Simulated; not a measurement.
Input for the program: SC-NEVPT2 on SA-CASSCF(6,6)/cc-pVDZ on C6H6 (SMILES c1ccccc1), 2S+1 = 3, a spin state set in the input, which need not be the lowest.

Input:
```yaml
crystal:
  periodic: [false, false, false]
  atoms:
    - {symbol: C, position_ang: [1.27337948, 0.55748123, -0.03400971]}
    - {symbol: C, position_ang: [1.11779428, -0.82367931, -0.07433461]}
    - {symbol: C, position_ang: [-0.15558520, -1.38116054, -0.04032490]}
    - {symbol: C, position_ang: [-1.27337948, -0.55748123, 0.03400971]}
    - {symbol: C, position_ang: [-1.11779428, 0.82367931, 0.07433461]}
    - {symbol: C, position_ang: [0.15558520, 1.38116054, 0.04032490]}
    - {symbol: H, position_ang: [2.26477436, 0.99151056, -0.06048811]}
    - {symbol: H, position_ang: [1.98805765, -1.46495825, -0.13220813]}
    - {symbol: H, position_ang: [-0.27671671, -2.45646881, -0.07172002]}
    - {symbol: H, position_ang: [-2.26477436, -0.99151056, 0.06048811]}
    - {symbol: H, position_ang: [-1.98805765, 1.46495825, 0.13220813]}
    - {symbol: H, position_ang: [0.27671671, 2.45646881, 0.07172002]}
basis:
  gaussian:
    orbitals: cc-pVDZ
magnetization: {spin_polarized: false, initial_magnetization: 2}
correlation: {method: sc_nevpt2, electrons: outside_noble_gas, active_space: {window: {electrons: 6, orbitals: 6}, states: [{multiplicity: 1, weights: [1]}, {multiplicity: 3, weights: [1]}]}}
output: {orbitals: {seedname: ./end}}
```

It printed:

```
WARN dft: RAYON_NUM_THREADS=6 ignored (pool sized by the plan → 6); use --threads N
Functional definition: HF
integrals: 0.11 GiB planned
2230 factors; integrals over basis functions are off by at most 1.5e-7 eV
mean field: 0.92 GiB planned
mean field evaluation 1: about -6270.5182 eV, gradient 2.9e1 eV
mean field evaluation 2: about -6270.8468 eV, gradient 2.9e1 eV
mean field evaluation 4: about -6273.6053 eV, gradient 3.8e0 eV
mean field evaluation 8: about -6273.6473 eV, gradient 1.6e-4 eV
mean field evaluation 16: about -6273.6473 eV, gradient 1.3e-4 eV
mean field evaluation 32: about -6274.1257 eV, gradient 7.2e-2 eV
mean field evaluation 64: about -6274.1258 eV, gradient 6.0e-7 eV
mean field evaluation 96: about -6273.6473 eV, gradient 3.9e-3 eV
mean field evaluation 128: about -6273.1323 eV, gradient 9.5e-1 eV
mean field evaluation 160: about -6273.1250 eV, gradient 2.1e-2 eV
mean field -6274.12580828 eV, -230.5698706992 hartree, gradient 1.0e-6 eV, S^2 2.000000; 13 other end points of the search recorded, 0 dependent functions left out
reference -6274.12580828 eV, -230.5698706992 hartree; 22, 20 occupied and 92, 94 virtual orbitals, 2230 factors
configuration interaction: 0.52 GiB planned
configuration interaction: 0.00 GiB planned
state -6280.17666545 eV, -230.7922355986 hartree
state -6280.17666545 eV, -230.7922355986 hartree; corrected -6299.63946076 eV, -231.5074801339 hartree
configuration interaction: 0.00 GiB planned
state -6276.27018333 eV, -230.6486750287 hartree
state -6276.27018333 eV, -230.6486750287 hartree; corrected -6295.14673889 eV, -231.3423756504 hartree
Total energy: -6297.39309982 eV, -231.4249278921 hartree
```

The calculation finished and met its thresholds. The last total energy is the mean of the averaged states.

Cost: roughly 90 core-seconds.
